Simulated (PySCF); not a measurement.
Identify the unknown among the candidates.

All candidates are C4H8S.

- Dipole: 2.16 D [CAM-B3LYP/def2-SVPD]
- Valence photoelectron: vertical ionisation energy: 8.69 eV [ΔSCF CAM-B3LYP/def2-SVPD]
- Rotational structure: rotational constants A, B, C: 5.545, 3.491, 3.015 GHz [PBE0-D3(BJ)/def2-SVP]
- 1H NMR: chemical shifts (computed TMS as zero) by class: 2.18 (2 H), 1.52 (6 H) ppm [GIAO PBE0/pcSseg-1]
- UV, first state: lowest singlet excitation: 4.78 eV (259 nm, f = 0.000) [TDDFT CAM-B3LYP/def2-SVPD]
- Polarisability: 68.3 au [CAM-B3LYP/def2-SVPD]
- UV, strongest line: among the 10 lowest singlet transitions: S6 at 7.28 eV (170 nm, f = 0.064) [TDDFT CAM-B3LYP/def2-SVPD]
- Triplet: lowest triplet excitation (Tamm–Dancoff): 4.38 eV [TDA CAM-B3LYP/def2-SVPD]
- 13C NMR: chemical shifts (computed TMS as zero) by class: 41.9 (1 C), 38.6 (1 C), 30.6 (2 C) ppm [GIAO PBE0/pcSseg-1]

Gas-phase values; electronic properties from PySCF, density fitting. Levels stand in brackets. Geometry: PBE0-D3(BJ)/def2-SVP; no solvent, vibrations or thermal averaging. Each NMR value is the plain mean over a class of atoms that symmetry, rotation or inversion makes alike.

**Question.** Which candidate is it?
A. `C[C@@H]1S[C@H]1C`
B. `C/C=C/SC`
C. `CCC(C)=S`
D. `CC1(C)CS1`
E. `CSC1CC1`

**Answer.** D. It is `CC1(C)CS1`. Numbering: `[CH3:1][C:2]1([CH3:3])[CH2:4][S:5]1`. Its formula, C4H8S, gives 1 degree of unsaturation: 1 ring and 0 π bonds in the structure found. 4 carbons fall into 3 classes; from least to most shielded: ring sp3 carbon bound to sulfur [C2] (41.9 ppm), ring sp3 carbon bound to sulfur [C4] (38.6 ppm), methyl carbon [C1/C3] (30.6 ppm, 2 C). Hydrogen classes from least to most shielded: 2 H on an sp3 carbon bound to sulfur, C4 (2.18 ppm), 6 H on 2 methyl carbons, C1/C3 (1.52 ppm, a mean of values up to 1.1 ppm apart in this geometry). The first electron is taken from the HOMO, whose largest Löwdin shares are 0.75 on the sulfide sulfur, 0.09 on an sp3 carbon bound to sulfur and 0.06 on an sp3 carbon bound to sulfur. The optimised geometry has point group Cs and is an asymmetric top.

The others, at the same levels:
- `CSC1CC1` fails: its computed 13C shifts are 20.2 (1 C), 18.5 (1 C), 9.4 (2 C) ppm, 1H shifts are 1.95 (3 H), 1.63 (1 H), 0.73 (2 H), 0.43 (2 H) ppm and lowest singlet excitation is 5.53 eV (224 nm, f = 0.001) (against 4.78 eV).
- `C/C=C/SC` fails: it has 4 carbon classes against 3; its computed 13C shifts are 138.0 (1 C), 126.9 (1 C), 22.0 (1 C), 20.0 (1 C) ppm, 1H shifts are 5.53 (1 H), 5.42 (1 H), 2.05 (3 H), 1.84 (3 H) ppm and lowest singlet excitation is 5.12 eV (242 nm, f = 0.000) (against 4.78 eV).
- `CCC(C)=S` fails: it has 4 carbon classes against 3; its computed 13C shifts are 278.8 (1 C), 52.9 (1 C), 40.5 (1 C), 17.3 (1 C) ppm, 1H shifts are 2.96 (2 H), 2.91 (3 H), 1.28 (3 H) ppm and lowest singlet excitation is 2.55 eV (487 nm, f = 0.000) (against 4.78 eV).
- `C[C@@H]1S[C@H]1C` fails: it has 2 carbon classes against 3; its computed 13C shifts are 41.5 (2 C), 23.9 (2 C) ppm and smallest rotational constant is 2.381 GHz (against 3.015 GHz).

Each candidate is one conformer, not necessarily the lowest. Dipoles, sizes and rotational constants follow the conformer. The torsions of the flexible species, by atom-mapped SMILES:
- `[CH3:1][S:2][CH:3]1[CH2:4][CH2:5]1`: C1–S2–C3–C4 145°
- `[CH3:1]/[CH:2]=[CH:3]/[S:4][CH3:5]`: C2–C3–S4–C5 180°
- `[CH3:1][CH2:2][C:3]([CH3:4])=[S:5]`: C1–C2–C3–C4 67°

Wall time of the runs with 13 atoms in the input: PBE0/pcSseg-1 NMR shielding (5 runs), 10 to 14 s each; PBE0-D3(BJ)/def2-SVP geometry optimisation (2 runs), 21 to 25 s each; TDDFT CAM-B3LYP/def2-SVPD (4 runs), 34 to 61 s each. They ran on one thread of Arm Neoverse V1 (where recorded). The times give a sense of scale, and aren't a controlled comparison. Some hosts were shared with other jobs.
